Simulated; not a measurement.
System: C₄H₁₁Si (charge 0, doublet). It need not be the lowest isomer of its formula. SMILES: [CH2][Si](C)(C)C
Coordinates optimised at B3LYP-D3(BJ)/def2-TZVP:
```xyz
16

Si    -0.0251    -0.0143     0.0343
C     -1.2228    -0.5404     1.3439
C      1.1523     1.2651     0.7474
C      0.9291    -1.5148    -0.5737
C     -0.9522     0.7500    -1.4174
H     -1.5540     0.1166     2.1419
H     -1.6856    -1.5221     1.3632
H      1.7324     0.8529     1.5756
H      1.8548     1.6154    -0.0128
H      0.6073     2.1350     1.1214
H      1.5055    -1.9724     0.2330
H      0.2532    -2.2742    -0.9738
H      1.6256    -1.2383    -1.3689
H     -1.6506     0.0370    -1.8602
H     -1.5230     1.6268    -1.1047
H     -0.2522     1.0640    -2.1964
```
Charge 0, spin multiplicity 2.


Wanted: enthalpy of formation at 298 K (from the atomisation energy, B3LYP-D3(BJ)/def2-TZVP harmonic zero-point and thermal terms from the program, and the atoms' enthalpies of formation in the G2/97 table, which holds older values for B and Si; no spin-orbit terms, and no core term in the frozen-core levels), in kJ/mol. Cores are frozen in the correlated levels unless marked. Open shells are spin-unrestricted. Spin-orbit coupling is left out. No relativistic terms. The coupled-cluster limit lacks core correlation, which all-electron functionals hold. CBS(X,Y): correlation extrapolated as X^-3; Hartree-Fock from the larger set. The bracket is a focal-point correction in the basis named.

| level | program | enthalpy of formation at 298 K (kJ/mol) |
|---|---|---|
| PBE0-D3(BJ)/def2-TZVP | unnamed code + dftd3 | -32.0 |

Q: Predict the RI-MP2/CBS(cc-pV(T+d)Z,cc-pV(Q+d)Z)+[CCSD(T)-MP2]/cc-pV(T+d)Z result.

A: -12.0 kJ/mol, so PBE0-D3(BJ)/def2-TZVP differs from it by -20.0 kJ/mol.
